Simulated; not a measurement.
The same path of H2 + H6Si2 (10 atoms, charge 0, multiplicity 1) was run twice with different band settings. Lost on the way: Si1–Si2, H6–H7. Made: Si1–H7, Si2–H6.

Method: RKS PBE0-D4/def2-SVPD.

Relaxed end points:

```xyz
10
Properties=species:S:1:pos:R:3
Si -1.104 -0.772 -0.208
Si -0.085 1.341 -0.217
H -0.128 -1.832 -0.604
H -1.628 -1.088 1.155
H -2.244 -0.791 -1.175
H 2.462 -0.835 1.063
H 2.318 -1.455 0.646
H 0.915 1.452 0.888
H 0.612 1.575 -1.518
H -1.118 2.406 -0.030
```

```xyz
10
Properties=species:S:1:pos:R:3
Si -0.595 -1.876 -0.139
Si 0.594 1.877 0.139
H -1.403 -3.038 -0.609
H -1.087 -1.434 1.198
H -0.731 -0.755 -1.115
H 1.156 0.663 0.802
H 0.838 -2.276 -0.038
H 1.250 3.093 0.704
H 0.853 1.806 -1.328
H -0.876 1.941 0.386
```

Common settings: movable images 7; climbing image yes; spring 5.0 eV/Å²; optimiser quadratic models (default); force threshold 0.05 eV/Å; iteration limit 60; end points relaxed.

| run | start path |
| --- | --- |
| 1 | through a guess of the saddle point |
| 2 | straight line |

(1) What does each run give, and how far can it be trusted?

Results:

(1) Run 1: converged after 31 iterations, highest image 2.888 eV above the first end. A structure lower than the first end lies on the path between it and the top, so the climb from that side starts below the end, which may itself be a saddle point or a shallow side well. Neighbouring images differ by up to 2.3 eV, so the band resolves the path poorly. A vibrational analysis at the climbing image gives one clearly imaginary mode, 1626i cm⁻¹: a first-order saddle point.
Run 2: converged after 33 iterations, highest image 2.887 eV above the first end. A structure lower than the first end lies on the path between it and the top, so the climb from that side starts below the end, which may itself be a saddle point or a shallow side well. Neighbouring images differ by up to 2.6 eV, so the band resolves the path poorly. Another band between the same ends (7 images) ends at a top of the same energy, where a vibrational analysis finds 1 clearly imaginary mode.
The orbitals stay closed-shell, which can raise the energy where a bond breaks towards radicals; this wasn't checked here.

Wall time of the runs: PBE0-D4/def2-SVPD relaxation (2 runs, 10 atoms), 9 to 15 s each; PBE0-D4/def2-SVPD vibrational analysis, 41 s; PBE0-D4/def2-SVPD path search (2 runs, 10 atoms), 3.6 min each. They ran on 2 threads of Intel Xeon 6975P-C (Granite Rapids). Launch command: `dft run input.yaml --threads 2 --pin off --max-ram 3072MiB --backend cpu --events-out ev --progress --plain --runs-dir out`. Each time covers all that its run computed. The hosts were shared with other jobs. The program was a development build.
